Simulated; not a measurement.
An input meant for Li3H3⁺ (charge 1, doublet).

```yaml
crystal:
  periodic: [false, false, false]
  atoms:
    - {symbol: Li, position_ang: [0.304222, 0.313426, -0.035803]}
    - {symbol: Li, position_ang: [-0.234285, -0.542419, 3.086014]}
    - {symbol: Li, position_ang: [1.880840, 2.145662, -2.357147]}
    - {symbol: H, position_ang: [-0.848156, -0.721006, -1.433547]}
    - {symbol: H, position_ang: [-0.011219, -0.162800, 1.533044]}
    - {symbol: H, position_ang: [-1.091402, -1.032851, -0.792552]}
basis:
  gaussian: {orbitals: "6-31G*", fitting: {mean_field: def2-universal-jkfit}}
total_charge: 1
magnetization: {spin_polarized: true, initial_magnetization: 1}
hamiltonian: {xc: {name: r2SCANh}}
charge: 1
```

```sh
$ dft run in.yaml --threads 4 --pin off --events-out ev --progress --plain --max-ram 3916MiB
```

Output, abridged:

```
Error: YAML parse error: error: line 15 column 1: unknown field `charge`, expected one of crystal, accuracy, basis, kpoints, hamiltonian, magnetization, projection, total_charge, correlation, batch, efield, external_charges, scf, relax, neb, saddle, md, ramp, phonons, dielectric, real_time, elastic, magnetic_configurations, gw, evaluate, workflow, output, checkpoint, execution
  --> <input>:15:1
   |
13 | magnetization: {spin_polarized: true, initial_magnetization: 1}
14 | hamiltonian: {xc: {name: r2SCANh}}
15 | charge: 1
   | ^ unknown field `charge`, expected one of crystal, accuracy, basis, kpoints, hamiltonian, magnetization, projection, total_charge, correlation, batch, efield, external_charges, scf, relax, neb, saddle, md, ramp, phonons, dielectric, real_time, elastic, magnetic_configurations, gw, evaluate, workflow, output, checkpoint, execution
```

In this input the input holds a key that doesn't belong there (the charge goes under total_charge). The input was rejected before any iteration.

Timing: the calculation behind this (6 atoms in its input) lasted 0.05 s of wall time on 4 threads of Arm Neoverse V1. The host was shared with other jobs. The program was a development build.
